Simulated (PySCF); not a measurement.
Molecule: `InChI=1S/C3H8S/c1-3(2)4/h3-4H,1-2H3/p-1`.

Geometry (Å), atoms numbered from 1 in this order:
```xyz
11

C    -1.2704   -0.0982   -0.1662
C     0.1048    0.5671   -0.1541
C     1.1459   -0.3811    0.4383
S     0.5827    1.0908   -1.8219
H    -2.0100    0.5848   -0.5820
H    -1.5830   -0.3897    0.8434
H    -1.2400   -0.9873   -0.7957
H     0.0515    1.4692    0.4803
H     0.8834   -0.6789    1.4603
H     2.1223    0.1009    0.4523
H     1.2184   -1.2749   -0.1808
```

Total charge -1.

Frames of a GFN2-xTB Langevin trajectory at 400 K; GIAO PBE0/pcSseg-1 shieldings in PySCF, gas phase, non-relativistic; equivalent atoms averaged within each frame.

Chemical shifts δ = σref − σ; ¹³C (186.93 ppm) and ¹H (31.72 ppm) against TMS; ³³S (503.73 ppm) against CS2, all at this level. The references are static minima.

How do the shifts (ppm) fluctuate along the trajectory?

## Answers


| time (fs) | C2 | C1/C3 | S4 | H8 | H5/H6/H7/H9/H10/H11 |
| --- | --- | --- | --- | --- | --- |
| optimised geometry | 40.1 | 37.0 | -36 | 3.50 | 1.09 |
| 250 | 37.7 | 35.1 | 20 | 4.12 | 0.96 |
| 425 | 48.6 | 42.0 | -72 | 5.13 | 1.95 |
| 625 | 38.8 | 41.6 | -48 | 4.25 | 1.72 |
| 800 | 42.6 | 37.7 | -135 | 2.95 | 0.53 |
| 1000 | 34.8 | 40.3 | 15 | 3.42 | 1.47 |
| mean of frames | 40.5 | 39.4 | -44 | 3.97 | 1.33 |
| standard deviation | 5.3 | 2.9 | 64 | 0.84 | 0.58 |

5 frames give an uncertainty of the mean of about the standard deviation over 2.2 at best, since frames this close in time may not be independent; classical motion lacks zero-point vibration, and the reference would need the same averaging.

Cost: 6 timed runs behind this (PBE0/pcSseg-1 NMR shielding; inputs of 11 atoms) needed 6 to 8 s of wall time each (median 6 s), on one thread of Intel Xeon Platinum 8488C (where recorded). Some hosts were shared, so the times are rough.
